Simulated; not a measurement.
Program: an electronic-structure code.

The input (input.yaml):

```yaml
crystal:
  periodic: [false, false, false]
  atoms:
    - { symbol: O, position_ang: [-0.488239, -1.578099, 0.954948] }
    - { symbol: C, position_ang: [-0.359042, -0.905797, -0.040514] }
    - { symbol: Si, position_ang: [0.003498, 0.962871, 0.020544] }
    - { symbol: H, position_ang: [-0.478424, -1.361974, -1.061979] }
    - { symbol: H, position_ang: [0.725016, 1.471274, -1.185074] }
    - { symbol: H, position_ang: [0.597191, 1.411724, 1.312085] }
magnetization:
  spin_polarized: true
  initial_magnetization: 1
basis:
  gaussian: { orbitals: def2-SVP }
hamiltonian:
  xc: pbe0
  dispersion: d4
neb:
  order_check: false
  images: 5
  f_tol: 0.03
  max_iterations: 8
  optimiser: lbfgs
  climbing: immediate
  final_atoms:
    - { symbol: H, position_ang: [0.3715043, 1.53169512, 1.27312189] }
    - { symbol: H, position_ang: [0.45892499, 1.53278886, -1.22533368] }
    - { symbol: H, position_ang: [-0.51430415, -1.41245475, 0.98046095] }
    - { symbol: Si, position_ang: [0.61332886, 0.74151412, 0.02830344] }
    - { symbol: C, position_ang: [-0.30376133, -0.92677299, -0.01246517] }
    - { symbol: O, position_ang: [-0.62569267, -1.46677136, -1.04407742] }
  initial_path: idpp
```

Run as:

```bash
$ dft run input.yaml --threads 1 --pin off --max-ram 2048MiB --backend cpu --events-out ev --progress --plain --runs-dir out
```

Problem. What happens when this is run?

Solution. The program refused the input.

```
Error: 6 input errors — fix all and re-run
  1. invalid value for `neb.final_atoms`: atom 0 is H but atom 0 of crystal.atoms is O — the final endpoint must list the same atoms in the same order
  2. invalid value for `neb.final_atoms`: atom 1 is H but atom 1 of crystal.atoms is C — the final endpoint must list the same atoms in the same order
  3. invalid value for `neb.final_atoms`: atom 2 is H but atom 2 of crystal.atoms is Si — the final endpoint must list the same atoms in the same order
  4. invalid value for `neb.final_atoms`: atom 3 is Si but atom 3 of crystal.atoms is H — the final endpoint must list the same atoms in the same order
  5. invalid value for `neb.final_atoms`: atom 4 is C but atom 4 of crystal.atoms is H — the final endpoint must list the same atoms in the same order
  6. invalid value for `neb.final_atoms`: atom 5 is O but atom 5 of crystal.atoms is H — the final endpoint must list the same atoms in the same order
```

Run time: the PBE0-D4/def2-SVP path search behind this (6 atoms in its input) lasted 0.02 s of wall time on one thread of Arm Neoverse V2. The host was shared with other jobs. The program was a development build.
